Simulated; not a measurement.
We consider Zn₃P₂ (P4₂/nmc, No. 137), described by PBE-D3(BJ) (PAW).

Numerical settings: plane-wave cutoff 520 eV, scalar-relativistic PAW data made under PBE.

Computed at the level's own relaxed cell.

### Question
What does this level give for the lattice constant a and c axis length?

### Answer

- lattice constant a: 7.992 Å
- c axis length: 11.259 Å

Note: the relaxation could not lower the start's symmetry, so the cell can be a saddle point above a distorted one.

Static lattice: no zero-point or thermal effects.

Computing time: roughly 27 core-minutes.
